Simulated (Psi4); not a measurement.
# NH3 (ammonia) at r2SCAN/cc-pVDZ

What is the vertical electron affinity of NH3 (ammonia) at r2SCAN/cc-pVDZ? 

The calculation is run with Psi4 1.11.

4 further runs of the same task are left out: 4 set aside as unsound or not needed. Runs told in other sessions of the task aren't counted.

## (1) The system as given

NH3: 4 atoms, total charge 0, spin state singlet. As SMILES, `N`. The shape is that of a PBE0-D4/def2-TZVP optimisation.

Bond lengths: N1–H2 1.013 Å, N1–H3 1.013 Å, N1–H4 1.013 Å. Angles: H2–N1–H3 107.1°, H2–N1–H4 107.1°, H3–N1–H4 107.1°.

## (2) A single-point energy at r2SCAN/cc-pVDZ

File calc.dat:

```
memory 1.6 GB

molecule {
  N     -0.069910     0.249470     0.110930
  H      0.490470    -0.301820     0.749180
  H     -0.887480    -0.301940    -0.118910
  H      0.466920     0.354280    -0.741200
  symmetry c1
}

set {
  basis cc-pVDZ
  puream true
  scf_type pk
  dft_radial_points 99
  dft_spherical_points 590
}

energy_value, wavefunction = energy('r2scan', return_wfn=True)
print_variables()
```

Command:

```bash
$ psi4 -n 1 calc.dat calc.out
```

calc.out:

```text
[...]
  Running in c1 symmetry.
[...]
  Nuclear repulsion =   11.949539011427511
[...]
  Multiplicity = 1
[...]
  Nalpha       = 5
  Nbeta        = 5
[...]
    Number of basis functions: 29
[...]
   @RKS iter   1:   -56.29984225176700   -1.21399e-01   2.47063e-02 ADIIS/DIIS
[...]
   @RKS iter   7:   -56.51812246588405   -1.90528e-09   2.03804e-07 DIIS
[...]
    Orbital Energies [Eh]
    ---------------------
    Doubly Occupied:
       1A    -14.137811     2A     -0.804343     3A     -0.414413
       4A     -0.414409     5A     -0.211010
[...]
  @RKS Final Energy:   -56.51812246588405
   => Energetics <=
    Nuclear Repulsion Energy =             11.9495390114275111
    One-Electron Energy =                 -99.7461180229645663
    Two-Electron Energy =                  39.2929256226294967
    DFT Exchange-Correlation Energy =      -8.0144690769764821
    Empirical Dispersion Energy =           0.0000000000000000
    VV10 Nonlocal Energy =                  0.0000000000000000
    Total Energy =                        -56.5181224658840478
[...]
 Multipole Moments:
 ------------------------------------------------------------------------------------
     Multipole            Electronic (a.u.)      Nuclear  (a.u.)        Total (a.u.)
 ------------------------------------------------------------------------------------
 L = 1.  Multiply by 2.5417464519 to convert [e a0] to [Debye]
 Dipole X            :         -0.0601282            0.2156503            0.1555221
 Dipole Y            :          0.2145445           -0.7695439           -0.5549994
 Dipole Z            :          0.0954004           -0.3421840           -0.2467836
 Magnitude           :                                                    0.6269877
[...]
```

Run time: 16 s. Hardware: 1 thread of Intel Xeon Platinum 8259CL at 2.50GHz (Skylake/Cascade Lake), shared host; peak memory 0.73 GiB.

## (3) The doublet anion, same level

File job.inp:

```
memory 1600 mb

molecule m {
  -1 2
  N     -0.069910     0.249470     0.110930
  H      0.490470    -0.301820     0.749180
  H     -0.887480    -0.301940    -0.118910
  H      0.466920     0.354280    -0.741200
  symmetry c1
}

set {
  basis cc-pVDZ
  reference uks
  puream true
  scf_type pk
  dft_radial_points 99
  dft_spherical_points 590
  maxiter 100
}

energy('r2scan')
print_variables()
```

Command:

```bash
$ psi4 job.inp job.out -n 1
```

job.out:

```text
[...]
  Running in c1 symmetry.
[...]
  Nuclear repulsion =   11.949539011427511
[...]
  Multiplicity = 2
[...]
  Nalpha       = 6
  Nbeta        = 5
[...]
    Number of basis functions: 29
[...]
   @UKS iter   1:   -56.05058418454966    1.27860e-01   2.87561e-02 ADIIS/DIIS
[...]
   @UKS iter   8:   -56.37034580498521   -8.65165e-09   2.98286e-07 DIIS
[...]
   @S^2 Observed:                7.535756843E-01
[...]
    Orbital Energies [Eh]
    ---------------------
    Alpha Occupied:
       1A    -13.842004     2A     -0.522719     3A     -0.139822
       4A     -0.139817     5A      0.055533     6A      0.241962
    Alpha Virtual:
       7A      0.333645     8A      0.333646     9A      0.774460
      10A      0.774468    11A      0.892485    12A      1.004147
      13A      1.088432    14A      1.088433    15A      1.355124
      16A      1.355134    17A      1.417135    18A      1.790942
      19A      1.953439    20A      1.995814    21A      1.995827
      22A      2.293830    23A      2.293836    24A      2.540211
      25A      2.812707    26A      2.812714    27A      2.954503
[...]
  @UKS Final Energy:   -56.37034580498521
   => Energetics <=
    Nuclear Repulsion Energy =             11.9495390114275111
    One-Electron Energy =                -102.3985635665250697
    Two-Electron Energy =                  42.2934776971315927
    DFT Exchange-Correlation Energy =      -8.2147989470192293
    Empirical Dispersion Energy =           0.0000000000000000
    VV10 Nonlocal Energy =                  0.0000000000000000
    Total Energy =                        -56.3703458049852060
  UHF NO Occupations:
  HONO-2 :    4  A 1.9992155
  HONO-1 :    5  A 1.9992154
[...]
 Multipole Moments:
 ------------------------------------------------------------------------------------
     Multipole            Electronic (a.u.)      Nuclear  (a.u.)        Total (a.u.)
 ------------------------------------------------------------------------------------
 L = 1.  Multiply by 2.5417464519 to convert [e a0] to [Debye]
 Dipole X            :         -0.2570085            0.2156503           -0.0413582
 Dipole Y            :          0.9171335           -0.7695439            0.1475896
 Dipole Z            :          0.4078182           -0.3421840            0.0656342
 Magnitude           :                                                    0.1667364
[...]
```

Run time: 25 s. Hardware: 1 thread of Intel Xeon Platinum 8259CL at 2.50GHz (Skylake/Cascade Lake), shared host; peak memory 0.73 GiB.

## (4) What came out

At r2SCAN/cc-pVDZ:

```
                                         quantity         value
                        singlet NH3: total energy  -56.51812 Eh
                       singlet NH3: dipole moment        1.59 D
                         singlet NH3: HOMO energy      -5.74 eV
                         singlet NH3: LUMO energy       2.10 eV
                       singlet NH3: HOMO–LUMO gap       7.84 eV
                      doublet anion: total energy  -56.37035 Eh
doublet anion: HOMO energy (highest over α and β)       6.58 eV
 doublet anion: LUMO energy (lowest over α and β)       8.75 eV
                              doublet anion: ⟨S²⟩         0.754
vertical electron affinity (to the doublet anion)     -4.021 eV
```

What this shows: The anion lies 4.02 eV (93 kcal/mol) above the neutral: the electron isn't bound at this level, and such a value depends on the basis. Without diffuse functions anions come out too high. The HOMO (doublet anion) lies at positive energy, 6.58 eV, from the functional's self-interaction, a short basis or an electron that isn't bound; only total energies against the neutral tell.
